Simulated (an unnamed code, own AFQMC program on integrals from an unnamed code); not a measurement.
Integrals from the unnamed code, then the random walk in our own AFQMC program.

```yaml
crystal:
  periodic: [false, false, false]
  atoms:
    - {symbol: C, position_ang: [0.378738, 1.411702, 0.685568]}
    - {symbol: S, position_ang: [1.244764, 0.320418, -0.491708]}
    - {symbol: Ge, position_ang: [-0.188224, -1.343772, -0.550224]}
    - {symbol: Cl, position_ang: [0.477630, -2.659831, -2.107570]}
    - {symbol: Cl, position_ang: [-2.152613, -0.594546, -1.049544]}
    - {symbol: H, position_ang: [-0.641480, 1.629318, 0.341201]}
    - {symbol: H, position_ang: [0.954841, 2.346383, 0.707352]}
    - {symbol: H, position_ang: [0.357514, 0.986818, 1.698862]}
    - {symbol: H, position_ang: [-0.342769, -2.142790, 0.749063]}
basis:
  gaussian: {orbitals: def2-SVP}
total_charge: 1
magnetization: {spin_polarized: true, initial_magnetization: 1}
correlation: {method: ccsd_t, electrons: outside_noble_gas, hamiltonian_folder: ham}
```

```sh
$ dft run in.yaml --threads 1 --pin off --events-out ev --progress --plain --max-ram 16896MiB --backend cuda --devices 0, --max-vram 18GiB
```

Options of the walk:

```
--method phaseless --trial cisd --walkers 1400 --populations 20 --least-time 60 --time-step 0.005 --steps-per-block 50 --equilibration-blocks 28 --max-blocks 4000 --target-error 0.00034 --factor-cut 1e-05 --start spin_pure --seed 9558 --release-times 0.21,0.42,0.63,0.9 --release-step 0.03 --release-every 5 --taylor-order 6
```

Times are imaginary, in 1/Eh. The walk had a cap of 261 s. With eight or more populations the least sampling time is a fifth of least-time, and the error comes from their spread. Filled inner d shells are frozen with the cores.

Log:

```
orbitals 90  electrons 16 15  factors 776 of 1146
reference energy -3431.17668980 Eh
CCSD correlation -0.66881813 Eh in 17 cycles, weight of the determinant in the CISD state 0.7653
energy of the start -3431.844471 Eh
 block  time / (1/Eh)  mean weight  energy / Eh
     1     0.250  0.9992  -3431.812851
     2     0.500  0.9991  -3431.823000
     3     0.750  1.0000  -3431.835763
     4     1.000  0.9998  -3431.844753
     5     1.250  1.0002  -3431.851877
     7     1.750  1.0007  -3431.860906
     9     2.250  1.0005  -3431.865519
    11     2.750  0.9999  -3431.864922
    13     3.250  1.0007  -3431.863203
    15     3.750  1.0003  -3431.865044
    19     4.750  1.0001  -3431.866761
    23     5.750  1.0004  -3431.866311
    27     6.750  1.0003  -3431.868653
    31     7.750  1.0010  -3431.865865
    35     8.750  0.9995  -3431.868373
    39     9.750  1.0002  -3431.864408
    43    10.750  1.0008  -3431.868645
    47    11.750  1.0002  -3431.868696
    51    12.750  0.9991  -3431.863760
    55    13.750  0.9999  -3431.863716
    59    14.750  0.9998  -3431.863742
    63    15.750  0.9997  -3431.865849
    67    16.750  0.9993  -3431.866156
    71    17.750  1.0010  -3431.870032
    75    18.750  1.0007  -3431.868339
    77    19.250  1.0011  -3431.871610
    79    19.750  1.0009  -3431.869492
    83    20.750  1.0000  -3431.871024
error from the spread of 20 populations
released: time / (1/Eh)  energy / Eh  error  mean overlap
  0.21  -3431.867362  0.000631  1.0015
  0.42  -3431.867949  0.000682  0.9995
  0.63  -3431.868073  0.000787  0.9992
  0.90  -3431.867295  0.001026  1.0080
energy -3431.866926 +/- 0.000618 Eh
(rows thinned)
```

The run passed its tests (sampling time, drift between the halves within three errors, error under three times the target), which doesn't prove that it has relaxed, ending at its cap on processor time.

Against this walk (error 16.8 meV) on the same determinant: CCSD(T) 70.4 meV higher. The error is statistical and leaves out the bias of the constraint. Released to 0.90 1/Eh the energy moves by -10 ± 33 meV (both errors), within twice the noise.

Cautions: constraint bias not in the error; error above the target (16.8 against 9.3 meV); no relativity below Rb; no spin-orbit coupling; inner d shell frozen.

The walk took 4.4 min on 1 × NVIDIA H100 80GB HBM3 with 2 threads of AMD EPYC 7R13 Processor (Zen 3), on a shared host (the card was shared). The log's last line is the phaseless energy.
